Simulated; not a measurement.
The input, for the program:

```yaml
crystal:
  periodic: [false, false, false]
  atoms:
    - {symbol: C, position_ang: [0.000000, -0.307782, 3.017193]}
    - {symbol: Ga, position_ang: [0.000000, -0.332205, 1.100230]}
    - {symbol: Si, position_ang: [0.000000, -0.442857, -2.161893]}
    - {symbol: H, position_ang: [0.000000, 1.082844, -1.955530]}
basis:
  gaussian: {orbitals: STO-3G}
magnetization: {spin_polarized: false, initial_magnetization: 2}
correlation: {method: bccd_t, electrons: valence}
accuracy: high
scf: {lower_state_search: light}
output: {forces: true}
```

```sh
$ dft run in.yaml --threads 1 --pin off --events-out ev --progress --plain --max-ram 2393MiB
```

Log:

```
482 factors; integrals over basis functions are off by at most 1.2e-8 eV
mean field evaluation 1: about -60517.3089 eV, gradient 2.1e1 eV
mean field evaluation 2: about -60517.3516 eV, gradient 2.1e1 eV
mean field evaluation 4: about -60518.4413 eV, gradient 1.3e1 eV
mean field evaluation 8: about -60520.2736 eV, gradient 1.4e0 eV
mean field evaluation 16: about -60520.3875 eV, gradient 3.6e-1 eV
mean field evaluation 32: about -60524.7215 eV, gradient 6.4e-2 eV
mean field evaluation 64: about -60520.3753 eV, gradient 2.7e-2 eV
mean field evaluation 96: about -60524.4684 eV, gradient 1.5e-1 eV
mean field evaluation 128: about -60522.4138 eV, gradient 3.5e-3 eV
mean field evaluation 160: about -60524.7236 eV, gradient 1.1e-1 eV
...
cycle 290  -5.12291663 eV  change   -9.8e-5 eV  update   4.0e-4
cycle 291  -5.12268381 eV  change    2.3e-4 eV  update   4.0e-4
cycle 292  -5.12253729 eV  change    1.5e-4 eV  update   4.0e-4
cycle 293  -5.12254350 eV  change   -6.2e-6 eV  update   4.0e-4
cycle 294  -5.12278986 eV  change   -2.5e-4 eV  update   4.0e-4
cycle 295  -5.12260781 eV  change    1.8e-4 eV  update   4.1e-4
cycle 296  -5.12261630 eV  change   -8.5e-6 eV  update   4.1e-4
cycle 297  -5.12263608 eV  change   -2.0e-5 eV  update   4.1e-4
cycle 298  -5.12263119 eV  change    4.9e-6 eV  update   4.1e-4
cycle 299  -5.12264862 eV  change   -1.7e-5 eV  update   4.1e-4
Error: not converged in 300 cycles: update norm 4.013e-4, energy change 8.897e-6 eV, smallest ratio of the change in the update to the step in singles and doubles: 1.7e-3
```

The run gave no result to rely on (not converged).

Ran on 1 thread of Arm Neoverse V2, shared host: 50 s wall, 0.12 GiB peak host memory.
